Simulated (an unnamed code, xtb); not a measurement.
C5H12O: which of two isomers lies lower

We compare I, `CCC(C)(C)O`, a singlet, with II, `CC(C)[C@H](C)O`, a singlet. Both are isolated molecules in the gas phase, relaxed with B3LYP/6-31G*; the shapes shown needn't be the lowest conformers.

I (Å):

| atom | x (Å) | y (Å) | z (Å) |
| --- | --- | --- | --- |
| C | 0.9387 | -1.3701 | -0.5513 |
| C | 0.0371 | -0.1343 | -0.6383 |
| C | 0.2709 | 0.9565 | 0.4251 |
| C | 1.6796 | 1.5626 | 0.3272 |
| C | -0.0073 | 0.4430 | 1.8464 |
| O | -0.7005 | 1.9638 | 0.0888 |
| H | 1.9986 | -1.1149 | -0.6638 |
| H | 0.8210 | -1.8990 | 0.4013 |
| H | 0.6881 | -2.0778 | -1.3494 |
| H | 0.1526 | 0.3402 | -1.6211 |
| H | -1.0151 | -0.4374 | -0.5668 |
| H | 1.7872 | 2.3959 | 1.0344 |
| H | 2.4606 | 0.8319 | 0.5640 |
| H | 1.8574 | 1.9498 | -0.6818 |
| H | 0.6996 | -0.3372 | 2.1491 |
| H | -1.0232 | 0.0388 | 1.9123 |
| H | 0.0800 | 1.2621 | 2.5727 |
| H | -0.6038 | 2.6862 | 0.7300 |

II (Å):

```xyz
18

C    -0.8683   -2.3824   -1.2946
C    -0.0877   -1.1254   -0.8836
C     0.9702   -1.4669    0.1785
C    -1.0629   -0.0115   -0.4263
C    -0.4010    1.3547   -0.2263
O    -1.8041   -0.3942    0.7367
H    -1.4600   -2.7555   -0.4519
H    -1.5601   -2.1683   -2.1184
H    -0.1922   -3.1806   -1.6226
H     0.4359   -0.7379   -1.7707
H     0.5016   -1.8647    1.0882
H     1.5793   -0.5998    0.4581
H     1.6524   -2.2396   -0.1930
H    -1.8306    0.0905   -1.2036
H     0.1093    1.6880   -1.1377
H     0.3429    1.3285    0.5803
H    -1.1570    2.1005    0.0396
H    -1.1911   -0.3834    1.4888
```

Quicker runs give these differences E(II) − E(I): GFN2-xTB +1.3 kcal/mol; HF/STO-3G +1.3 kcal/mol (at GFN2-xTB geometries); r2SCAN-D4/def2-SVP +2.0 kcal/mol (at GFN2-xTB geometries).

Q: Estimate E(II) − E(I) at the level CCSD(T)/def2-SVP + ΔMP2/def2-TZVPP.

A: Calculated at CCSD(T)/def2-SVP + ΔMP2/def2-TZVPP: E(II) − E(I) = +2.4 kcal/mol, so structure I lies lower.

The same difference at several levels:

```csv
level,geometry,E(II) − E(I) (kcal/mol),departure from the last row (kcal/mol),"job, with rough time for the two"
GFN2-xTB,GFN2-xTB,+1.3,−1.1,optimisation
HF/STO-3G,GFN2-xTB,+1.3,−1.1,"single point, 0.64 s"
r2SCAN-D4/def2-SVP,GFN2-xTB,+2.0,−0.4,"single point, 4.9 s"
B3LYP/6-31G*,B3LYP/6-31G*,+1.7,−0.8,"optimisation, 42 s"
HF/def2-SVP,B3LYP/6-31G*,+1.6,−0.8,part of the CCSD(T) run
MP2/def2-SVP,B3LYP/6-31G*,+2.4,−0.1,part of the CCSD(T) run
CCSD(T)/def2-SVP,B3LYP/6-31G*,+2.2,−0.2,single point
CCSD(T)/def2-SVP + ΔMP2/def2-TZVPP,B3LYP/6-31G*,+2.4,,"single point, 1.7 min"
```

As drawn, both hold the same kinds of bond in the same numbers.

None of the levels shown reverses the order. The largest departure from CCSD(T)/def2-SVP + ΔMP2/def2-TZVPP is that of GFN2-xTB, 1.1 kcal/mol. The last row adds to CCSD(T) the change of the MP2 difference between the two basis sets, here +0.2 kcal/mol.

With harmonic frequencies from B3LYP/6-31G* (ideal gas, rigid rotor, one conformer each, 298.15 K, 1 atm): on the last row, ΔE + ΔZPE = +2.8, ΔH = +2.8, ΔG = +2.6 kcal/mol.

The correlated steps freeze 6 core orbitals. Mirror images aren't counted in ΔG. Run with the unnamed code, xtb 6.7.1; the last row on 2 threads of AMD EPYC 7R13 Processor (Zen 3) on a shared host.
